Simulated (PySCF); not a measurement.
Which level of theory gave which numbers?

C4H5FO.
SMILES: `O=C1CC(F)C1`

The closed-shell ground state was solved 7 times with PySCF (density fitting, gas phase), always in the def2-SVPD basis (166 functions), with these functionals: B3LYP, CAM-B3LYP, HF, LC-wPBE, PBE, PBE0 and wB97X-D. Geometry: PBE0-D3(BJ)/def2-SVP, one conformer, isolated molecule.

```
row  total energy (Eh)  HOMO (eV)  LUMO (eV)  dipole (D)
  P          -329.8739      -6.03      -2.20        1.58
  Q          -330.1077      -9.03       0.10        1.67
  R          -330.2429      -7.35      -1.36        1.64
  S          -330.0508     -10.31       1.34        1.66
  T          -330.1386      -9.47       0.78        1.68
  U          -328.4151     -11.39       2.63        1.88
  V          -329.8866      -7.57      -1.09        1.65
```

Which functional belongs to which row?

P = PBE, Q = CAM-B3LYP, R = B3LYP, S = LC-wPBE, T = wB97X-D, U = HF, V = PBE0. By rising HOMO–LUMO gap: PBE (GGA) 3.83 eV; B3LYP (global hybrid, 20 % exact exchange) 5.99 eV; PBE0 (global hybrid, 25 % exact exchange) 6.48 eV; CAM-B3LYP (range-separated hybrid) 9.13 eV; wB97X-D (range-separated hybrid) 10.25 eV; LC-wPBE (range-separated hybrid) 11.65 eV; HF (all exact exchange) 14.02 eV. Total energies of different functionals aren't bounds to one another; each is stationary for its own functional.

The pairwise dispersion term of wB97X-D wasn't added to the energies; at a given geometry it leaves orbitals and properties as they are.

Wall time of the runs with 11 atoms in the input: TDDFT HF/def2-SVPD, 10 s; TDDFT PBE0/def2-SVPD, 36 s; TDDFT wB97X-D/def2-SVPD, 38 s; TDDFT CAM-B3LYP/def2-SVPD, 40 s; TDDFT LC-wPBE/def2-SVPD, 50 s; TDDFT PBE/def2-SVPD, 50 s; TDDFT B3LYP/def2-SVPD, 54 s. They ran on one thread (processor not recorded). The times give a sense of scale, and aren't a controlled comparison.
